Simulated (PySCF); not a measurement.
Gas-phase reaction: 2 SiN + 5 C₄H₆ (cyclic) = 2 H₂SiNH + 4 C₅H₆ (cyclopentadiene)

Energies from PySCF (xtb for GFN2), thermal terms from the rigid-rotor harmonic-oscillator model, ideal gas at 1 bar. † marks an energy on the PBE0/def2-TZVP geometry and frequencies; other levels use their own. Open shells (unrestricted): SiN (multiplicity 2); the rest are closed-shell singlets. GFN2 has no spin-polarisation term. H₂SiNH: computed as isolated molecules; such fragments, hydroxides, amides, oligomers or adducts are transient or little studied in the gas. The harmonic model lacks anharmonicity and excited electronic states, which grow with temperature; levels with a mode under 35 cm⁻¹ are left out. Warning, point group unlike the PBE0 one: C₅H₆ (cyclopentadiene) (GFN2-xTB).

ΔH° and ΔS° at 298 K: GFN2-xTB -922 kJ, -125 J/K; M06-2X/def2-TZVP† -890 kJ, -157 J/K; PBE/def2-TZVP† -870 kJ, -157 J/K; PBE0/def2-SVP† -877 kJ, -157 J/K; PBE0/def2-TZVP -894 kJ, -157 J/K.

Problem. With the heat capacities included, give log10 K (1 bar) at 800, 1400, 1800, 2000, 2500 K from GFN2-xTB, M06-2X/def2-TZVP†, PBE/def2-TZVP†, PBE0/def2-SVP†, PBE0/def2-TZVP.

Solution. 
| T (K) | GFN2-xTB | M06-2X/def2-TZVP† | PBE/def2-TZVP† | PBE0/def2-SVP† | PBE0/def2-TZVP |
|---|---|---|---|---|---|
| 800 | 54.3 | 50.4 | 49.1 | 49.6 | 50.7 |
| 1400 | 29.2 | 26.0 | 25.3 | 25.6 | 26.2 |
| 1800 | 21.9 | 18.9 | 18.3 | 18.5 | 19.0 |
| 2000 | 19.3 | 16.4 | 15.9 | 16.1 | 16.5 |
| 2500 | 14.7 | 12.0 | 11.5 | 11.7 | 12.0 |
